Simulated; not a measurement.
# Isomers

Structures of C3H2S, singlet, relaxed at PBE0-D4/def2-TZVP (vibrations not checked; lower isomers may exist, and structures with a doubtful reference or unclear bonds are left out). Program: an electronic-structure code. Basis: def2-TZVPP. Cores are frozen in the correlated methods. B3LYP uses VWN-RPA correlation.

(1) Rank them by CCSD(T) energy, lowest first, and give each one's height above the lowest. Links in brackets join atoms within 1.22 times the sum of their covalent radii (1.1 for two metals). (Judge from chemistry; the value comes from the calculation.)
A.
C₃H₂S ([CH]1[C]2[CH][S]12)
```
6
angstrom
C 0.5299 0.2935 0.1792
C 0.6508 -0.2992 -0.9966
S -1.0900 -0.6037 -0.3687
C -0.4425 0.4145 1.0671
H 1.3029 -1.0982 -1.3149
H -0.9512 1.2930 1.4339
```
B.
C₃H₂S (SC1=C=C1)
```
6
angstrom
S -1.3195 0.4253 -1.1072
C -0.0655 0.0480 -0.0531
C 0.9472 0.4930 0.8462
C 0.7101 -0.8481 0.5560
H -1.2467 1.7641 -0.9586
H 0.9744 -1.8823 0.7167
```
C.
C₃H₂S (C#CC=S)
```
6
angstrom
S 1.7022 0.1810 1.6036
C -0.2562 0.0749 -0.2264
C -1.0803 0.6018 -0.9299
C 0.6973 -0.5709 0.5833
H -1.8036 1.0844 -1.5448
H 0.7250 -1.6580 0.4824
```
D.
C₃H₂S ([CH][C][C][SH])
```
6
angstrom
S 0.6957 -1.8061 0.4815
C -0.2634 0.4859 -0.1950
C 0.6735 -0.1598 0.5691
C -1.0434 1.1802 -0.8212
H -1.7206 1.7963 -1.3639
H 1.7114 -2.0521 1.3394
```

(2) Do PBE-D4, r2SCAN-D4, PBE0-D4, B3LYP-D4, wB97M-V, HF, MP2 give the same order? (A judgement: the text doesn't fix the answer.)

T1 diagnostic: at most 0.024. The restricted Hartree–Fock reference is unstable towards an unrestricted one at one or more of these structures.

For scale, one of the runs: CCSD(T)/def2-TZVPP, 163 basis functions, launched by `dft run in.yaml --threads 2 --pin off --events-out ev --progress --plain --max-ram 4352MiB`. The run took 26 s on 2 CPU threads of an Arm Neoverse V2 (shared host), with 1.2 GiB of host memory at its peak.

## Answers

(1) Computed: C (0.00 kcal/mol), B (32.77 kcal/mol), D (40.33 kcal/mol), A (65.30 kcal/mol). Heights count from the lowest.

(2) The calculation gives: All do.
